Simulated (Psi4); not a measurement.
# CH5FSi (SMILES C[SiH2]F) at DSD-PBEP86/6-311+G(d,p) (density fitting for correlation), part 2 of 2

Psi4 1.11. The steps go on from the part before.

## Step 3: The triplet

Input file input.json:

```json
{
 "schema_name": "qcschema_input",
 "schema_version": 1,
 "molecule": {
  "schema_name": "qcschema_molecule",
  "schema_version": 2,
  "symbols": ["C", "Si", "F", "H", "H", "H", "H", "H"],
  "geometry": [-0.9853032, 1.32337521, -0.82581032, 0.84735319, -1.21320417, 0.74681976, 3.6783519, -1.22756609, -0.33788303, -1.06278197, 1.02517642, -2.8669035, -2.9228394, 1.34775267, -0.10676953, -0.14588686, 3.17530681, -0.46940797, 1.01799546, -0.79519675, 3.5162134, -0.25265638, -3.7439254, 0.23810549],
  "molecular_charge": 0,
  "molecular_multiplicity": 3,
  "fix_symmetry": "c1",
  "fix_com": true,
  "fix_orientation": true
 },
 "driver": "energy",
 "model": {
  "method": "dsd-pbep86",
  "basis": "6-311+G**"
 },
 "keywords": {
  "reference": "uks",
  "puream": true,
  "e_convergence": 1e-09,
  "d_convergence": 1e-08,
  "scf_type": "pk",
  "dft_radial_points": 99,
  "dft_spherical_points": 590,
  "num_frozen_docc": 7,
  "maxiter": 100
 }
}
```

On the command line:

```sh
$ psi4 --qcschema input.json -n 1 --memory 1600MB
```

stdout:

```text
Psi4 1.11 release

   => Loading Basis Set <=

    Name: 6-311+G**
    Role: ORBITAL
    Keyword: BASIS

         ---------------------------------------------------------
                                   SCF
                              UKS Reference
                        1 Threads,   1525 MiB Core
         ---------------------------------------------------------

  ==> Geometry <==

    Molecular point group: c1
    Full point group: C1

    Geometry (in Bohr), charge = 0, multiplicity = 3:

       Center              X                  Y                   Z               Mass
    ------------   -----------------  -----------------  -----------------  -----------------
         C           -0.985303200000     1.323375210000    -0.825810320000    12.000000000000
         SI           0.847353190000    -1.213204170000     0.746819760000    27.976926534650
         F            3.678351900000    -1.227566090000    -0.337883030000    18.998403162730
         H           -1.062781970000     1.025176420000    -2.866903500000     1.007825032230
         H           -2.922839400000     1.347752670000    -0.106769530000     1.007825032230
         H           -0.145886860000     3.175306810000    -0.469407970000     1.007825032230
         H            1.017995460000    -0.795196750000     3.516213400000     1.007825032230
         H           -0.252656380000    -3.743925400000     0.238105490000     1.007825032230

  Running in c1 symmetry.

  Rotational constants: A =      0.66359  B =      0.15402  C =      0.13407 [cm^-1]
  Rotational constants: A =  19893.89955  B =   4617.51956  C =   4019.17264 [MHz]
  Nuclear repulsion =  115.959115480258006

  Charge       = 0
  Multiplicity = 3
  Electrons    = 34
  Nalpha       = 18
  Nbeta        = 16

  ==> Algorithm <==

  SCF Algorithm Type is PK.
  DIIS enabled.
  MOM disabled.
  Fractional occupation disabled.
  Guess Type is SAD.
  Energy threshold   = 1.00e-09
  Density threshold  = 1.00e-08
  Integral threshold = 1.00e-12

  ==> Primary Basis <==

  Basis Set: 6-311+G**
    Blend: 6-311+G**
    Number of shells: 54
    Number of basis functions: 104
    Number of Cartesian functions: 107
    Spherical Harmonics?: true
    Max angular momentum: 2

  ==> DFT Potential <==

   => LibXC <=

    Version 7.1.2

   => Composite Functional: DSD-PBEP86 <=

    DSD-PBEP86 SCS Double Hybrid XC Functional (not dispersion corrected)

    Deriv               =              1
    GGA                 =           TRUE
    Meta                =          FALSE

    Exchange Hybrid     =           TRUE
    MP2 Hybrid          =           TRUE

   => Exchange Functionals <=

    0.2800     XC_GGA_X_PBE

   => Exact (HF) Exchange <=

    0.7200               HF

   => Correlation Functionals <=

    0.4400     XC_GGA_C_P86

   => MP2 Correlation <=

    MP2 SCS Hybrid      =           TRUE
    MP2 OS Alpha        =       0.510000
    MP2 SS Alpha        =       0.360000

   => LibXC Density Thresholds  <==

    XC_GGA_C_P86:  1.00E-15
    XC_GGA_X_PBE:  1.00E-15

   => Molecular Quadrature <=

    Radial Scheme          =       TREUTLER
    Pruning Scheme         =           NONE
    Nuclear Scheme         =       TREUTLER

    Blocking Scheme        =         OCTREE
    BS radius alpha        =              1
    Pruning alpha          =              1
    Radial Points          =             99
    Spherical Points       =            590
    Total Points           =         447828
    Total Blocks           =           3235
    Max Points             =            256
    Max Functions          =            104
    Weights Tolerance      =       1.00E-15

  ==> Integral Setup <==

  Using in-core PK algorithm.
   Calculation information:
      Number of atoms:                   8
      Number of AO shells:              54
      Number of primitives:             93
      Number of atomic orbitals:       107
      Number of basis functions:       104

      Integral cutoff                 1.00e-12
      Number of threads:                 1

  Performing in-core PK
  Using 29817060 doubles for integral storage.
  We computed 1020104 shell quartets total.
  Whereas there are 1103355 unique shell quartets.

  ==> DiskJK: Disk-Based J/K Matrices <==

    J tasked:                  Yes
    K tasked:                  Yes
    wK tasked:                  No
    Memory [MiB]:              892
    Schwarz Cutoff:          1E-12

  Cached 20.0% of DFT collocation blocks in 0.205 [GiB].

  Minimum eigenvalue in the overlap matrix is 9.4090607553E-04.
  Reciprocal condition number of the overlap matrix is 1.1974665958E-04.
    Using symmetric orthogonalization.

  ==> Pre-Iterations <==

  SCF Guess: Superposition of Atomic Densities via on-the-fly atomic UHF (no occupation information).

   -------------------------
    Irrep   Nso     Nmo
   -------------------------
     A        104     104
   -------------------------
    Total     104     104
   -------------------------

  ==> Iterations <==

                        Total Energy        Delta E     RMS |[F,P]|

   @UKS iter SAD:  -429.06532598672396   -4.29065e+02   0.00000e+00
   @UKS iter   1:  -429.30396557675931   -2.38640e-01   5.71209e-03 DIIS/ADIIS
   @UKS iter   2:  -429.38173200162134   -7.77664e-02   4.56685e-03 DIIS/ADIIS
   @UKS iter   3:  -429.47029653422175   -8.85645e-02   7.84959e-04 DIIS/ADIIS
   @UKS iter   4:  -429.47358446161218   -3.28793e-03   2.89893e-04 DIIS/ADIIS
   @UKS iter   5:  -429.47491379776898   -1.32934e-03   1.13412e-04 DIIS/ADIIS
   @UKS iter   6:  -429.47524427146931   -3.30474e-04   5.25517e-05 DIIS
   @UKS iter   7:  -429.47536236545079   -1.18094e-04   1.98821e-05 DIIS
   @UKS iter   8:  -429.47538531874375   -2.29533e-05   1.01962e-05 DIIS
   @UKS iter   9:  -429.47539433603373   -9.01729e-06   5.36709e-06 DIIS
   @UKS iter  10:  -429.47539803621527   -3.70018e-06   3.47453e-06 DIIS
   @UKS iter  11:  -429.47540058241276   -2.54620e-06   2.50670e-06 DIIS
   @UKS iter  12:  -429.47540256837357   -1.98596e-06   1.24466e-06 DIIS
   @UKS iter  13:  -429.47540304999302   -4.81619e-07   4.80716e-07 DIIS
   @UKS iter  14:  -429.47540308372163   -3.37286e-08   3.24720e-07 DIIS
   @UKS iter  15:  -429.47540309923261   -1.55110e-08   2.15009e-07 DIIS
   @UKS iter  16:  -429.47540310723781   -8.00520e-09   1.05081e-07 DIIS
   @UKS iter  17:  -429.47540310912740   -1.88959e-09   3.84331e-08 DIIS
   @UKS iter  18:  -429.47540310920886   -8.14566e-11   2.88548e-08 DIIS
   @UKS iter  19:  -429.47540310924370   -3.48450e-11   2.36416e-08 DIIS
   @UKS iter  20:  -429.47540310928218   -3.84830e-11   2.28894e-08 DIIS
   @UKS iter  21:  -429.47540310932982   -4.76348e-11   2.27640e-08 DIIS
   @UKS iter  22:  -429.47540310938240   -5.25802e-11   2.26631e-08 DIIS
   @UKS iter  23:  -429.47540310976672   -3.84318e-10   2.23488e-08 DIIS
   @UKS iter  24:  -429.47540311059532   -8.28607e-10   2.12739e-08 DIIS
   @UKS iter  25:  -429.47540311432095   -3.72563e-09   1.63060e-08 DIIS
   @UKS iter  26:  -429.47540311792721   -3.60626e-09   1.02518e-08 DIIS
   @UKS iter  27:  -429.47540312135703   -3.42982e-09   5.94291e-09 DIIS
   @UKS iter  28:  -429.47540312158299   -2.25953e-10   4.44136e-09 DIIS
  Energy and wave function converged.

  ==> Post-Iterations <==

   Electrons on quadrature grid:
      Nalpha   =   18.0000009683 ; deviation = 9.683e-07
      Nbeta    =   16.0000000810 ; deviation = 8.095e-08
      Ntotal   =   34.0000010492 ; deviation = 1.049e-06

   @Spin Contamination Metric:   2.238304605E-02
   @S^2 Expected:                2.000000000E+00
   @S^2 Observed:                2.022383046E+00
   @S   Expected:                1.000000000E+00
   @S   Observed:                1.000000000E+00

    Orbital Energies [Eh]
    ---------------------

    Alpha Occupied:

       1A    -67.918968     2A    -25.736179     3A    -10.855456
       4A     -5.905279     5A     -4.101847     6A     -4.098172
       7A     -4.093672     8A     -1.472487     9A     -0.891733
      10A     -0.747032    11A     -0.637469    12A     -0.635784
      13A     -0.599778    14A     -0.560009    15A     -0.521096
      16A     -0.519841    17A     -0.452130    18A     -0.124532

    Alpha Virtual:

      19A      0.026300    20A      0.041264    21A      0.051654
      22A      0.071310    23A      0.088053    24A      0.099663
      25A      0.109977    26A      0.123349    27A      0.124457
      28A      0.156620    29A      0.180709    30A      0.199417
      31A      0.209716    32A      0.280090    33A      0.320251
      34A      0.329175    35A      0.342772    36A      0.343307
      37A      0.357703    38A      0.374482    39A      0.414534
      40A      0.424826    41A      0.461887    42A      0.508976
      43A      0.517681    44A      0.557678    45A      0.626549
      46A      0.710508    47A      0.723844    48A      0.745067
      49A      0.755922    50A      0.830851    51A      0.898338
      52A      0.952113    53A      0.985808    54A      1.064302
      55A      1.202843    56A      1.228744    57A      1.293175
      58A      1.328306    59A      1.381813    60A      1.390777
      61A      1.501250    62A      1.529840    63A      1.553097
      64A      1.599845    65A      1.617407    66A      1.659945
      67A      1.667695    68A      1.719041    69A      1.741108
      70A      1.843255    71A      1.910475    72A      1.910916
      73A      2.028253    74A      2.161202    75A      2.182572
      76A      2.221386    77A      2.368443    78A      2.380456
      79A      2.645938    80A      2.657344    81A      2.698681
      82A      2.706394    83A      2.722548    84A      2.765236
      85A      2.791263    86A      3.011379    87A      3.453778
      88A      3.984505    89A      3.991216    90A      4.050284
      91A      4.052984    92A      4.109717    93A      4.121715
      94A      4.439665    95A      5.981138    96A      6.721559
      97A      6.732129    98A      6.771147    99A     11.930063
     100A     11.979894   101A     11.996403   102A     24.683159
     103A     68.077543   104A    142.922025

    Beta Occupied:

       1A    -67.916765     2A    -25.729704     3A    -10.856176
       4A     -5.903147     5A     -4.094079     6A     -4.092705
       7A     -4.091066     8A     -1.454053     9A     -0.884447
      10A     -0.691123    11A     -0.599467    12A     -0.577740
      13A     -0.550526    14A     -0.521741    15A     -0.509999
      16A     -0.422656

    Beta Virtual:

      17A     -0.218659    18A      0.034024    19A      0.048669
      20A      0.050685    21A      0.058824    22A      0.091451
      23A      0.102961    24A      0.104051    25A      0.137528
      26A      0.148084    27A      0.157123    28A      0.160596
      29A      0.206450    30A      0.208510    31A      0.217522
      32A      0.302819    33A      0.326029    34A      0.335005
      35A      0.354750    36A      0.358279    37A      0.369117
      38A      0.403408    39A      0.452354    40A      0.454593
      41A      0.474919    42A      0.528608    43A      0.529844
      44A      0.571049    45A      0.637053    46A      0.727333
      47A      0.745639    48A      0.748583    49A      0.769522
      50A      0.835380    51A      0.947503    52A      0.966807
      53A      1.000531    54A      1.079428    55A      1.215908
      56A      1.239394    57A      1.320844    58A      1.360969
      59A      1.397846    60A      1.428795    61A      1.539855
      62A      1.545238    63A      1.559935    64A      1.607443
      65A      1.644240    66A      1.702176    67A      1.708649
      68A      1.725276    69A      1.760553    70A      1.848851
      71A      1.915338    72A      1.917496    73A      2.076232
      74A      2.191239    75A      2.218244    76A      2.227986
      77A      2.369991    78A      2.384575    79A      2.648905
      80A      2.691779    81A      2.708681    82A      2.714016
      83A      2.740415    84A      2.800465    85A      2.818283
      86A      3.013759    87A      3.453667    88A      3.985659
      89A      3.992294    90A      4.060033    91A      4.062788
      92A      4.122579    93A      4.126625    94A      4.448130
      95A      5.986904    96A      6.734294    97A      6.735371
      98A      6.777905    99A     11.939196   100A     11.980892
     101A     12.002963   102A     24.682586   103A     68.082426
     104A    142.923149

    Final Occupation by Irrep:
              A
    DOCC [    16 ]
    SOCC [     2 ]
    NA   [    18 ]
    NB   [    16 ]

  @UKS Final Energy:  -429.47540312158299

   => Energetics <=

    Nuclear Repulsion Energy =            115.9591154802580064
    One-Electron Energy =                -824.2882811744916580
    Two-Electron Energy =                 289.8318867326983082
    DFT Exchange-Correlation Energy =     -10.9781241600476065
    Empirical Dispersion Energy =           0.0000000000000000
    VV10 Nonlocal Energy =                  0.0000000000000000
    Total Energy =                       -429.4754031215829855

  UHF NO Occupations:
  HONO-2 :   16  A 1.9901176
  HONO-1 :   17  A 1.0000000
  HONO-0 :   18  A 1.0000000
  LUNO+0 :   19  A 0.0098824
  LUNO+1 :   20  A 0.0008328
  LUNO+2 :   21  A 0.0003258
  LUNO+3 :   22  A 0.0000683

Computation Completed

Properties will be evaluated at   0.000000,   0.000000,   0.000000 [a0]

Properties computed using the SCF density matrix

 Multipole Moments:

 ------------------------------------------------------------------------------------
     Multipole            Electronic (a.u.)      Nuclear  (a.u.)        Total (a.u.)
 ------------------------------------------------------------------------------------

 L = 1.  Multiply by 2.5417464519 to convert [e a0] to [Debye]
 Dipole X            :        -36.2375011           35.6901234           -0.5473777
 Dipole Y            :         19.2454672          -19.0835882            0.1618790
 Dipole Z            :         -2.6983823            2.7709053            0.0725230
 Magnitude           :                                                    0.5754014

 ------------------------------------------------------------------------------------

	total time  =        112 seconds =       1.87 minutes

   => Loading Basis Set <=

    Name: (6-311+G** AUX)
    Role: RIFIT
    Keyword: DF_BASIS_MP2

	 --------------------------------------------------------
	                          DF-MP2
	      2nd-Order Density-Fitted Moller-Plesset Theory
	              UMP2 Wavefunction,   1 Threads

	 --------------------------------------------------------

	 --------------------------------------------------------
	                 NBF =   104, NAUX =   509
	 --------------------------------------------------------
	   CLASS    FOCC     OCC    AOCC    AVIR     VIR    FVIR
	   ALPHA       7      18      11      86      86       0
	    BETA       7      16       9      88      88       0
	 --------------------------------------------------------

	-----------------------------------------------------------
	 ==================> DF-MP2 Energies <====================
	-----------------------------------------------------------
	 Reference Energy          =    -429.4754031215829855 [Eh]
	 Singles Energy            =      -0.0000000000000000 [Eh]
	 Same-Spin Energy          =      -0.1313948873283826 [Eh]
	 Opposite-Spin Energy      =      -0.3998168221823366 [Eh]
	 Correlation Energy        =      -0.5312117095107192 [Eh]
	 Total Energy              =    -430.0066148310937137 [Eh]
	-----------------------------------------------------------
	 ================> DF-SCS-MP2 Energies <==================
	-----------------------------------------------------------
	 SCS Same-Spin Scale       =       0.3600000000000000 [-]
	 SCS Opposite-Spin Scale   =       0.5100000000000000 [-]
	 SCS Same-Spin Energy      =      -0.0473021594382177 [Eh]
	 SCS Opposite-Spin Energy  =      -0.2039065793129916 [Eh]
	 SCS Correlation Energy    =      -0.5235784823949314 [Eh]
	 SCS Total Energy          =    -429.9989816039779384 [Eh]
	-----------------------------------------------------------

    DSD-PBEP86 Energy Summary
    -------------------------
    DFT Reference Energy                  =  -429.4754031215829855
    Scaled MP2 Correlation                =    -0.2512087387512094
    @Final double-hybrid DFT total energy =  -429.7266118603341738

	total time  =          0 seconds =       0.00 minutes

    Psi4 run time: 0:01:52.63
```

The result, in JSON:

```text
{
 "driver": "energy",
 "model": {
  "method": "dsd-pbep86",
  "basis": "6-311+G**"
 },
 "success": true,
 "return_result": -429.7266118603342,
 "properties": {
  "calcinfo_nbasis": 104,
  "calcinfo_nmo": 104,
  "calcinfo_nalpha": 18,
  "calcinfo_nbeta": 16,
  "calcinfo_natom": 8,
  "nuclear_repulsion_energy": 115.959115480258,
  "return_energy": -429.7266118603342,
  "scf_one_electron_energy": -824.2882811744917,
  "scf_two_electron_energy": 289.8318867326983,
  "scf_xc_energy": -10.978124160047606,
  "scf_dipole_moment": [-0.5473777075961479, 0.16187904527695807, 0.07252299551948571],
  "scf_total_energy": -429.475403121583,
  "scf_iterations": 28
 }
}
```

Run time: 1.9 min. Hardware: 1 thread of Intel Xeon Platinum 8259CL at 2.50GHz (Skylake/Cascade Lake), shared host; peak memory 0.68 GiB.

## Step 4: What came out

This closing draws on all 2 parts.

At DSD-PBEP86/6-311+G** (density fitting for correlation), 7 core orbitals frozen:

| quantity | value |
| --- | --- |
| singlet: total energy | -430.02596 Eh |
| singlet: HOMO energy (SCF part's orbitals) | -11.53 eV |
| singlet: LUMO energy (SCF part's orbitals) | 1.05 eV |
| singlet: HOMO–LUMO gap (SCF part's orbitals) | 12.58 eV |
| triplet: total energy | -429.72661 Eh |
| triplet: HOMO energy (SCF part's orbitals) (highest over α and β) | -3.39 eV |
| triplet: ⟨S²⟩ | 2.022 |
| vertical energy of the triplet above the singlet | 8.146 eV |

What this shows: At this shape the triplet lies 8.15 eV (188 kcal/mol) above the singlet.
